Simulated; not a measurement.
Program: an electronic-structure code.

The input (input.yaml):

```yaml
crystal:
  periodic: [false, false, false]
  atoms:
    - { symbol: Si, position_ang: [0.418887, 0.0, 0.000249] }
    - { symbol: Cl, position_ang: [0.569619, 0.0, 2.046256] }
    - { symbol: F, position_ang: [1.909588, 0.0, -0.613882] }
    - { symbol: H, position_ang: [-0.259882, 1.236862, -0.43434] }
    - { symbol: H, position_ang: [-0.259882, -1.236861, -0.43434] }
    - { symbol: H, position_ang: [-2.936248, 0.0, 0.953742] }
    - { symbol: H, position_ang: [-2.426181, 0.0, 1.521715] }
basis:
  gaussian: { orbitals: def2-SVP }
hamiltonian:
  xc: cam_b3lyp
  dispersion: d4
neb:
  order_check: false
  images: 5
  f_tol: 0.03
  max_iterations: 8
  final_atoms:
    - { symbol: Si, position_ang: [-0.18378645, 6.12e-05, -0.77779441] }
    - { symbol: Cl, position_ang: [-0.63074096, -9.708e-05, 2.96377789] }
    - { symbol: F, position_ang: [0.91603991, 0.00014628, 0.41455044] }
    - { symbol: H, position_ang: [0.02171029, 1.21749715, -1.60190006] }
    - { symbol: H, position_ang: [0.02156669, -1.21760185, -1.60159955] }
    - { symbol: H, position_ang: [-1.54044961, 0.00021689, -0.18093006] }
    - { symbol: H, position_ang: [-1.58843886, -0.00022159, 3.82329575] }
  initial_path: idpp
  optimiser: cg
```

Run as:

```bash
$ dft run input.yaml --threads 2 --pin off --max-ram 3072MiB --backend cpu --events-out ev --progress --plain --runs-dir out
```

What does the program answer?

The input was rejected before any iteration.

```
Error: YAML parse error: error: line 30 column 14: unknown variant `cg`, expected one of quadratic_models, fire, lbfgs
  --> <input>:30:14
   |
28 |     - { symbol: H, position_ang: [-1.58843886, -0.00022159, 3.82329575] }
29 |   initial_path: idpp
30 |   optimiser: cg
   |              ^ unknown variant `cg`, expected one of quadratic_models, fire, lbfgs
```

The CAM-B3LYP-D4/def2-SVP path search behind this (7 atoms in its input) lasted 0.02 s of wall time on 2 threads of Arm Neoverse V1. The host was shared, so the time is rough. The program was a development build.
